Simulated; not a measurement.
A set of related cells and their volume per atom.

Cell A: TiB2 (P6/mmm), 3 atoms in the cell; spin state with PBE: run without spin, k-point mesh 12×12×10 on the run's own vectors.
```
CELL_PARAMETERS angstrom
      3.03195     0.00000     0.00000
     -1.51598     2.62575     0.00000
      0.00000     0.00000     3.22466
ATOMIC_POSITIONS crystal
  Ti 0.00000 0.00000 0.00000
  B  0.33333 0.66667 0.50000
  B  0.66667 0.33333 0.50000
```

Cell B: ZrTiB4 (Pmmm), 6 atoms in the cell; this is a structure built by hand that this text hasn't matched to a measured one; spin state with PBE: run without spin, k-point mesh 12×10×6 on the run's own vectors.
```xyz
6
Lattice="3.1066 0.0000 0.0000 0.0000 3.4050 0.0000 0.0000 0.0000 5.3764" Properties=species:S:1:pos:R:3 pbc="T T T"
Ti     0.0000     0.0000     0.0000
B      1.5533     1.7025     0.8673
B      0.0000     1.7025     1.7541
Zr     1.5533     0.0000     2.6882
B      0.0000     1.7025     3.6224
B      1.5533     1.7025     4.5091
```

Cell C: ZrB2 (P6/mmm), 3 atoms in the cell, k-point mesh 12×12×10 on the run's own vectors.
```xyz
3
Lattice="3.1707 0.0000 0.0000 -1.5853 2.7459 0.0000 0.0000 0.0000 3.5431" Properties=species:S:1:pos:R:3 pbc="T T T"
Zr     0.0000     0.0000     0.0000
B      0.0000     1.8306     1.7715
B      1.5853     0.9153     1.7715
```

Computed with an electronic-structure code (plane waves, PAW), the program's default PAW set. Each column's cells are at rest at that level. No structure search was made; lower ones may exist. The meshes named are those of the closing points.

Values (Å³):

```
system    PBE  r2SCAN (own geometry)
------  -----  ---------------------
A        8.56                   8.51
B        9.48                   9.46
C       10.28                  10.28
```

With PBE the value is lowest for A and highest for C. With r2SCAN (own geometry) the value is lowest for A and highest for C.

The program is a first-principles code.
